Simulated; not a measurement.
## HPGe⁺, doublet: the ladder up to UCCSDT(Q)

Geometry: that of the HPGe, triplet, kept fixed.

```yaml
atoms:
  - { symbol: Ge, position_ang: [0.0000, 0.0173, 0.7207] }
  - { symbol: P, position_ang: [0.0000, -0.0836, -1.6293] }
  - { symbol: H, position_ang: [0.0000, 1.3248, -1.8741] }
```

Basis cc-pVTZ. Only valence electrons are correlated (noble-gas cores and the filled d shells of p-block atoms frozen), which leaves 9 electrons in 72 orbitals. Prefix R: restricted or restricted open-shell reference; prefix U: unrestricted. Active spaces: valence = (9e, 9o) chosen from the atoms' valence shells. No spin–orbit coupling is included, and no scalar relativity.

Full CI isn't at hand for all of this; UCCSDT(Q) serves as the reference, and is uncertain by about the last step of the cluster series. The frozen core follows each run's orbitals, which can shift R against U totals by a few meV for light atoms and by up to 0.1 eV past Ca.

```
UHF ⟨S²⟩                          : 0.801
T1 diagnostic (RCCSD)             : 0.0271
largest doubles amplitude (RCCSD) : 0.059
T1 diagnostic (UCCSD)             : 0.0402
```

Task: From what is known of these methods and the diagnostics, rank them by the size of their error in total energy against UCCSDT(Q) in cc-pVTZ, smallest first (an estimate: the text doesn't fix the numbers).
A. UCCSDT
B. UHF
C. UMP2
D. UCCSD
E. UCCSD(T)

Result: A (0.79 mEh), E (2.49 mEh), D (13.20 mEh), C (49.31 mEh), B (234.06 mEh).

All errors are against UCCSDT(Q) in cc-pVTZ. Within each family the higher level lies nearer, as is usual though not guaranteed.

Natural occupations of CASSCF (valence space) about the gap: 1.986 1.969 1.951 1.931 0.991 0.068 0.040 0.038 0.027; effectively unpaired electrons, Σ n²(2−n)², 1.06.

Time and hardware: 80 timed runs behind this (inputs of 3 atoms) needed 1.4 to 78 s of wall time each (median 12 s), on 1 to 2 threads of AMD EPYC 7R13, plus one NVIDIA H100 GPU for 15 of the runs. For example: CCSDT(Q)/cc-pVTZ (10 runs), 11 to 47 s each on one NVIDIA H100 GPU, with 2 threads; CCSD(T)/cc-pVTZ (10 runs), 3 to 78 s each on one thread. The times give a sense of scale, and aren't a controlled comparison. The hosts and some GPUs were shared with other jobs. The program was a development build.
